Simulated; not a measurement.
Molecular dynamics of H2LiOSi, charge +1

Input file:

```yaml
crystal:
  periodic: [false, false, false]
  atoms:
    - { symbol: Li, position_ang: [-1.998165, -0.289108, 1.704577] }
    - { symbol: O, position_ang: [-0.665605, -0.095984, 0.567841] }
    - { symbol: Si, position_ang: [0.503831, 0.072897, -0.429803] }
    - { symbol: H, position_ang: [0.829275, -0.984527, -1.408263] }
    - { symbol: H, position_ang: [1.330665, 1.296731, -0.434352] }
total_charge: 1
basis:
  gaussian: { orbitals: "6-31G*" }
hamiltonian:
  xc: pbe0
md:
  timestep: 4.0
  n_steps: 120
  ensemble: nve
  temperature: 1000.0
  initial_velocities: maxwell_boltzmann
  seed: 525694
```

Run as:

```bash
$ dft run input.yaml --threads 1 --pin off --max-ram 2048MiB --backend cpu --events-out ev --progress --plain --runs-dir out
```

It starts from a relaxed structure.

Output, in part (one step line in 2, the closing report, with atoms numbered from 0):

```
md step     0: t =     0.00 fs  T =  1000.0 K  F+E_penalty+E_count = -10150.32604188 eV  E_kin = 0.387780 eV  conserved = -10149.93826189 eV  (22 SCF iters)
md step     2: t =     8.00 fs  T =   536.4 K  F+E_penalty+E_count = -10150.10617555 eV  E_kin = 0.207994 eV  conserved = -10149.89818200 eV  (25 SCF iters)
md step     4: t =    16.00 fs  T =  3297.6 K  F+E_penalty+E_count = -10148.35839985 eV  E_kin = 1.278730 eV  conserved = -10147.07967006 eV  (28 SCF iters)
md step     6: t =    24.00 fs  T =  1743.9 K  F+E_penalty+E_count = -10147.76491565 eV  E_kin = 0.676253 eV  conserved = -10147.08866265 eV  (27 SCF iters)
md step     8: t =    32.00 fs  T = 1044401.8 K  F+E_penalty+E_count = -10116.74498464 eV  E_kin = 404.998141 eV  conserved = -9711.74684349 eV  (49 SCF iters)
md step    10: t =    40.00 fs  T = 4565123.1 K  F+E_penalty+E_count = -10141.75401241 eV  E_kin = 1770.263434 eV  conserved = -8371.49057796 eV  (37 SCF iters)
md step    12: t =    48.00 fs  T = 4546373.9 K  F+E_penalty+E_count = -10134.07787474 eV  E_kin = 1762.992865 eV  conserved = -8371.08500950 eV  (133 SCF iters)
md step    14: t =    56.00 fs  T = 4540326.0 K  F+E_penalty+E_count = -10131.81069144 eV  E_kin = 1760.647596 eV  conserved = -8371.16309594 eV  (121 SCF iters)
md step    16: t =    64.00 fs  T = 4538725.0 K  F+E_penalty+E_count = -10131.21320726 eV  E_kin = 1760.026785 eV  conserved = -8371.18642245 eV  (146 SCF iters)
md step    18: t =    72.00 fs  T = 4538546.8 K  F+E_penalty+E_count = -10131.14925826 eV  E_kin = 1759.957674 eV  conserved = -8371.19158388 eV  (200 SCF iters)
md step    20: t =    80.00 fs  T = 4538877.6 K  F+E_penalty+E_count = -10131.28578192 eV  E_kin = 1760.085924 eV  conserved = -8371.19985831 eV  (187 SCF iters)
md step    22: t =    88.00 fs  T = 4538787.2 K  F+E_penalty+E_count = -10131.24270833 eV  E_kin = 1760.050870 eV  conserved = -8371.19183841 eV  (255 SCF iters)
md step    24: t =    96.00 fs  T = 4538904.2 K  F+E_penalty+E_count = -10131.29608346 eV  E_kin = 1760.096259 eV  conserved = -8371.19982441 eV  (219 SCF iters)
md step    26: t =   104.00 fs  T = 4538766.2 K  F+E_penalty+E_count = -10131.23951469 eV  E_kin = 1760.042736 eV  conserved = -8371.19677840 eV  (1055 SCF iters)
md step    28: t =   112.00 fs  T = 4538433.9 K  F+E_penalty+E_count = -10131.10681183 eV  E_kin = 1759.913891 eV  conserved = -8371.19292109 eV  (271 SCF iters)
md step    30: t =   120.00 fs  T = 4538528.8 K  F+E_penalty+E_count = -10131.14433819 eV  E_kin = 1759.950670 eV  conserved = -8371.19366792 eV  (279 SCF iters)
md step    32: t =   128.00 fs  T = 4538906.3 K  F+E_penalty+E_count = -10131.29670783 eV  E_kin = 1760.097062 eV  conserved = -8371.19964572 eV  (344 SCF iters)
md step    34: t =   136.00 fs  T = 4538842.8 K  F+E_penalty+E_count = -10131.26546871 eV  E_kin = 1760.072452 eV  conserved = -8371.19301651 eV  (315 SCF iters)
md step    36: t =   144.00 fs  T = 4538920.0 K  F+E_penalty+E_count = -10131.30120877 eV  E_kin = 1760.102381 eV  conserved = -8371.19882766 eV  (315 SCF iters)
md step    38: t =   152.00 fs  T = 4538809.5 K  F+E_penalty+E_count = -10131.25672075 eV  E_kin = 1760.059544 eV  conserved = -8371.19717699 eV  (358 SCF iters)
md step    40: t =   160.00 fs  T = 4538462.4 K  F+E_penalty+E_count = -10131.11793975 eV  E_kin = 1759.924951 eV  conserved = -8371.19298893 eV  (316 SCF iters)
md step    42: t =   168.00 fs  T = 4538521.7 K  F+E_penalty+E_count = -10131.14139392 eV  E_kin = 1759.947940 eV  conserved = -8371.19345371 eV  (294 SCF iters)
md step    44: t =   176.00 fs  T = 4538896.0 K  F+E_penalty+E_count = -10131.29214351 eV  E_kin = 1760.093073 eV  conserved = -8371.19907067 eV  (297 SCF iters)
md step    46: t =   184.00 fs  T = 4538863.4 K  F+E_penalty+E_count = -10131.27490278 eV  E_kin = 1760.080428 eV  conserved = -8371.19447461 eV  (315 SCF iters)
md step    48: t =   192.00 fs  T = 4538904.4 K  F+E_penalty+E_count = -10131.29395271 eV  E_kin = 1760.096321 eV  conserved = -8371.19763167 eV  (291 SCF iters)
md step    50: t =   200.00 fs  T = 4538842.4 K  F+E_penalty+E_count = -10131.27004053 eV  E_kin = 1760.072291 eV  conserved = -8371.19774990 eV  (289 SCF iters)
md step    52: t =   208.00 fs  T = 4538485.7 K  F+E_penalty+E_count = -10131.12712970 eV  E_kin = 1759.933982 eV  conserved = -8371.19314793 eV  (272 SCF iters)
md step    54: t =   216.00 fs  T = 4538511.5 K  F+E_penalty+E_count = -10131.13733057 eV  E_kin = 1759.943983 eV  conserved = -8371.19334727 eV  (275 SCF iters)
md step    56: t =   224.00 fs  T = 4538881.2 K  F+E_penalty+E_count = -10131.28591113 eV  E_kin = 1760.087342 eV  conserved = -8371.19856963 eV  (274 SCF iters)
md step    58: t =   232.00 fs  T = 4538882.3 K  F+E_penalty+E_count = -10131.28359685 eV  E_kin = 1760.087749 eV  conserved = -8371.19584769 eV  (297 SCF iters)
md step    60: t =   240.00 fs  T = 4538891.8 K  F+E_penalty+E_count = -10131.28790129 eV  E_kin = 1760.091429 eV  conserved = -8371.19647237 eV  (298 SCF iters)
md step    62: t =   248.00 fs  T = 4538875.1 K  F+E_penalty+E_count = -10131.28324693 eV  E_kin = 1760.084965 eV  conserved = -8371.19828196 eV  (303 SCF iters)
md step    64: t =   256.00 fs  T = 4538513.9 K  F+E_penalty+E_count = -10131.13817437 eV  E_kin = 1759.944922 eV  conserved = -8371.19325278 eV  (284 SCF iters)
md step    66: t =   264.00 fs  T = 4538510.4 K  F+E_penalty+E_count = -10131.13675286 eV  E_kin = 1759.943553 eV  conserved = -8371.19320028 eV  (308 SCF iters)
md step    68: t =   272.00 fs  T = 4538874.1 K  F+E_penalty+E_count = -10131.28266198 eV  E_kin = 1760.084602 eV  conserved = -8371.19805998 eV  (295 SCF iters)
md step    70: t =   280.00 fs  T = 4538910.8 K  F+E_penalty+E_count = -10131.29576340 eV  E_kin = 1760.098800 eV  conserved = -8371.19696377 eV  (297 SCF iters)
md step    72: t =   288.00 fs  T = 4538890.5 K  F+E_penalty+E_count = -10131.28614536 eV  E_kin = 1760.090925 eV  conserved = -8371.19522066 eV  (283 SCF iters)
md step    74: t =   296.00 fs  T = 4538912.2 K  F+E_penalty+E_count = -10131.29814537 eV  E_kin = 1760.099374 eV  conserved = -8371.19877183 eV  (314 SCF iters)
md step    76: t =   304.00 fs  T = 4538548.6 K  F+E_penalty+E_count = -10131.15173975 eV  E_kin = 1759.958347 eV  conserved = -8371.19339257 eV  (314 SCF iters)
md step    78: t =   312.00 fs  T = 4538515.4 K  F+E_penalty+E_count = -10131.13858373 eV  E_kin = 1759.945480 eV  conserved = -8371.19310410 eV  (368 SCF iters)
md step    80: t =   320.00 fs  T = 4538870.3 K  F+E_penalty+E_count = -10131.28066816 eV  E_kin = 1760.083097 eV  conserved = -8371.19757087 eV  (315 SCF iters)
md step    82: t =   328.00 fs  T = 4538946.5 K  F+E_penalty+E_count = -10131.31077517 eV  E_kin = 1760.112670 eV  conserved = -8371.19810519 eV  (298 SCF iters)
md step    84: t =   336.00 fs  T = 4538893.9 K  F+E_penalty+E_count = -10131.28616928 eV  E_kin = 1760.092261 eV  conserved = -8371.19390778 eV  (294 SCF iters)
md step    86: t =   344.00 fs  T = 4538950.9 K  F+E_penalty+E_count = -10131.31368305 eV  E_kin = 1760.114384 eV  conserved = -8371.19929954 eV  (297 SCF iters)
md step    88: t =   352.00 fs  T = 4538586.4 K  F+E_penalty+E_count = -10131.16657164 eV  E_kin = 1759.973018 eV  conserved = -8371.19355344 eV  (259 SCF iters)
md step    90: t =   360.00 fs  T = 4538519.8 K  F+E_penalty+E_count = -10131.14019767 eV  E_kin = 1759.947204 eV  conserved = -8371.19299354 eV  (262 SCF iters)
md step    92: t =   368.00 fs  T = 4538860.9 K  F+E_penalty+E_count = -10131.27650420 eV  E_kin = 1760.079472 eV  conserved = -8371.19703236 eV  (211 SCF iters)
md step    94: t =   376.00 fs  T = 4538981.4 K  F+E_penalty+E_count = -10131.32541721 eV  E_kin = 1760.126212 eV  conserved = -8371.19920566 eV  (295 SCF iters)
md step    96: t =   384.00 fs  T = 4538893.9 K  F+E_penalty+E_count = -10131.28473681 eV  E_kin = 1760.092256 eV  conserved = -8371.19248049 eV  (290 SCF iters)
md step    98: t =   392.00 fs  T = 4538985.1 K  F+E_penalty+E_count = -10131.32749035 eV  E_kin = 1760.127635 eV  conserved = -8371.19985550 eV  (1553 SCF iters)
md step   100: t =   400.00 fs  T = 4538623.5 K  F+E_penalty+E_count = -10131.18124746 eV  E_kin = 1759.987405 eV  conserved = -8371.19384248 eV  (220 SCF iters)
md step   102: t =   408.00 fs  T = 4538519.9 K  F+E_penalty+E_count = -10131.14020693 eV  E_kin = 1759.947221 eV  conserved = -8371.19298577 eV  (211 SCF iters)
md step   104: t =   416.00 fs  T = 4538841.6 K  F+E_penalty+E_count = -10131.26848471 eV  E_kin = 1760.071963 eV  conserved = -8371.19652130 eV  (306 SCF iters)
md step   106: t =   424.00 fs  T = 4539008.5 K  F+E_penalty+E_count = -10131.33682764 eV  E_kin = 1760.136689 eV  conserved = -8371.20013864 eV  (315 SCF iters)
md step   108: t =   432.00 fs  T = 4538887.8 K  F+E_penalty+E_count = -10131.28096328 eV  E_kin = 1760.089892 eV  conserved = -8371.19107150 eV  (226 SCF iters)
md step   110: t =   440.00 fs  T = 4539010.5 K  F+E_penalty+E_count = -10131.33785668 eV  E_kin = 1760.137460 eV  conserved = -8371.20039701 eV  (323 SCF iters)
md step   112: t =   448.00 fs  T = 4538658.6 K  F+E_penalty+E_count = -10131.19509184 eV  E_kin = 1760.001015 eV  conserved = -8371.19407708 eV  (237 SCF iters)
md step   114: t =   456.00 fs  T = 4538516.6 K  F+E_penalty+E_count = -10131.13885028 eV  E_kin = 1759.945972 eV  conserved = -8371.19287868 eV  (333 SCF iters)
md step   116: t =   464.00 fs  T = 4538814.0 K  F+E_penalty+E_count = -10131.25723997 eV  E_kin = 1760.061278 eV  conserved = -8371.19596192 eV  (388 SCF iters)
md step   118: t =   472.00 fs  T = 4539025.7 K  F+E_penalty+E_count = -10131.34414016 eV  E_kin = 1760.143373 eV  conserved = -8371.20076712 eV  (320 SCF iters)
md step   120: t =   480.00 fs  T = 4538878.7 K  F+E_penalty+E_count = -10131.27622524 eV  E_kin = 1760.086373 eV  conserved = -8371.18985223 eV  (2484 SCF iters)
Total energy: -10131.27629784 eV, -372.3175367200 hartree
Atom 0 at    -5.481422    -6.303740     0.566109 Å, force     1.070174     0.846597    -0.515576 eV/Å
Atom 1 at    -6.687975    -7.257744     1.147928 Å, force    -1.070118    -0.846516     0.515587 eV/Å
Atom 2 at   -55.517161   -63.129180   -14.170488 Å, force    -0.000107    -0.000078    -0.000011 eV/Å
Atom 3 at    85.423475   -45.634076    -9.756018 Å, force     0.000052    -0.000003     0.000000 eV/Å
Atom 4 at  1597.168264  1961.970952   389.388893 Å, force     0.000000    -0.000000    -0.000000 eV/Å
Dipole moment:   166.887908   190.799615    36.980637 e Å
```

The run went to its last step. The conserved energy changed by up to 360000 meV per atom, so the integration failed: the time step of 4 fs is too long for the fastest motions that this run met, and the later frames carry no physical meaning.

Parted: O2–Si3 1.55 → 75.77 Å, Si3–H4 1.48 → 142.09 Å, Si3–H5 1.48 → 2644.86 Å. It ends as H + H + LiO + Si (total charge +1). Pairs count as bonded within 1.25 times the sum of covalent radii (0.12 Å more for H–H).

Last frame:

```xyz
5
Properties=species:S:1:pos:R:3
Li -5.481 -6.304 0.566
O -6.688 -7.258 1.148
Si -55.517 -63.129 -14.171
H 85.424 -45.634 -9.756
H 1597.168 1961.971 389.389
```

Time of the run: 7 min on 1 CPU thread of a shared host.
